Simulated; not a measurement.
# B2H (doublet): inputs that go wrong at distance B1–H3 = 1.306 Å

3 inputs are run for B2H (doublet) as typed; the log has to tell whether the result can be used and what must change.

Computed with an electronic-structure code, Gaussian basis. Level: the settings change from run to run.

22 further runs of the same task are left out: 1 for a known fault of the program, 14 that didn't finish, 7 set aside as unsound or not needed.

## (1) The system

The geometry derives from a PBE0/def2-TZVP stationary point (not a proven minimum). One bond is set to the value named and the two fragments are kept rigid.

3 atoms, charge 0, spin multiplicity 2.

Atoms are counted from 1 here; the program's logs count them from 0.

Bond lengths: B1–B2 1.523 Å, B1–H3 1.306 Å. Angles: B2–B1–H3 180.0°.

## (2) Input 1

The input, in.yaml:

```yaml
crystal:
  periodic: [false, false, false]
  atoms:
    - {symbol: B, position_ang: [0.000000, 0.000000, 0.072237]}
    - {symbol: B, position_ang: [0.000000, 0.000000, -1.450475]}
    - {symbol: H, position_ang: [0.000000, 0.000000, 1.378237]}
basis:
  gaussian: {orbitals: def2-SVP}
magnetization: {spin_polarized: false, initial_magnetization: 1}
correlation: {method: ccsdtqp, electrons: valence}
accuracy: high
```

Run with:

```console
> dft run in.yaml --threads 1 --pin off --events-out ev --progress --plain --max-ram 2393MiB
```

Output:

```text
Error: YAML parse error: error: line 10 column 23: unknown variant `ccsdtqp`, expected one of mp2, rpa, ccsd, ccsd_t, bccd, bccd_t, ccsdt, ccsdt_q, ccsdt_q_b, ccsdtq, fci, sc_nevpt2, fic_nevpt4_sd, fic_mrcisd_q, fic_mrcisd_q_relaxed
  --> <input>:10:23
   |
 8 |   gaussian: {orbitals: def2-SVP}
 9 | magnetization: {spin_polarized: false, initial_magnetization: 1}
10 | correlation: {method: ccsdtqp, electrons: valence}
   |                       ^ unknown variant `ccsdtqp`, expected one of mp2, rpa, ccsd, ccsd_t, bccd, bccd_t, ccsdt, ccsdt_q, ccsdt_q_b, ccsdtq, fci, sc_nevpt2, fic_nevpt4_sd, fic_mrcisd_q, fic_mrcisd_q_relaxed
11 | accuracy: high
   |
```

It took 0.03 s on 1 thread of Arm Neoverse V1, shared host.

Diagnosis: The run was refused. The method's name isn't one that the program knows. Fix: name one from the list in the message.

## (3) Input 2

The input, in.yaml:

```yaml
crystal:
  periodic: [false, false, false]
  atoms:
    - {symbol: B, position_ang: [0.000000, 0.000000, 0.072237]}
    - {symbol: B, position_ang: [0.000000, 0.000000, -1.450475]}
    - {symbol: H, position_ang: [0.000000, 0.000000, 1.378237]}
basis:
  gaussian: {orbitals: 6-31G}
correlation: {method: sc_nevpt2, electrons: outside_noble_gas, active_space: {window: {electrons: 3, orbitals: 3}}}
accuracy: high
magnetization: {spin_polarized: true, initial_magnetization: 1}
```

Launched as before.

Output:

```text
Error: invalid value for `correlation.active_space`: it starts from restricted Hartree–Fock orbitals; set hamiltonian.xc: hf without magnetization.spin_polarized
```

Wall time 0.03 s (1 thread of Arm Neoverse V1, shared host).

Diagnosis: The run was refused. An active space is asked on unrestricted orbitals. Cure: drop spin_polarized: true.

## (4) Input 3

The input, in.yaml:

```yaml
crystal:
  periodic: [false, false, false]
  atoms:
    - {symbol: B, position_ang: [0.000000, 0.000000, 0.072237]}
    - {symbol: B, position_ang: [0.000000, 0.000000, -1.450475]}
    - {symbol: H, position_ang: [0.000000, 0.000000, 1.378237]}
basis:
  gaussian: {orbitals: 6-31G}
magnetization: {spin_polarized: false, initial_magnetization: 1}
correlation: {method: qcisd_t, electrons: all}
```

The command is unchanged.

Output:

```text
Error: YAML parse error: error: line 10 column 23: unknown variant `qcisd_t`, expected one of mp2, rpa, ccsd, ccsd_t, bccd, bccd_t, ccsdt, ccsdt_q, ccsdt_q_b, ccsdtq, fci, sc_nevpt2, fic_nevpt4_sd, fic_mrcisd_q, fic_mrcisd_q_relaxed
  --> <input>:10:23
   |
 8 |   gaussian: {orbitals: 6-31G}
 9 | magnetization: {spin_polarized: false, initial_magnetization: 1}
10 | correlation: {method: qcisd_t, electrons: all}
   |                       ^ unknown variant `qcisd_t`, expected one of mp2, rpa, ccsd, ccsd_t, bccd, bccd_t, ccsdt, ccsdt_q, ccsdt_q_b, ccsdtq, fci, sc_nevpt2, fic_nevpt4_sd, fic_mrcisd_q, fic_mrcisd_q_relaxed
```

Wall time 0.03 s (1 thread of Arm Neoverse V1, shared host).

**Diagnosis.** The run was refused. The method's name isn't one that the program knows. To mend it, name one from the list in the message.

## (5) Summary

| input | level | ended | cause | time |
| --- | --- | --- | --- | --- |
| 1 | 'ccsdtqp'/def2-SVP | refused | the method's name isn't one that the program knows | 0.03 s |
| 2 | NEVPT2(3,3)/6-31G | refused | an active space is asked on unrestricted orbitals | 0.03 s |
| 3 | 'qcisd_t'/6-31G | refused | the method's name isn't one that the program knows | 0.03 s |

3 refused.
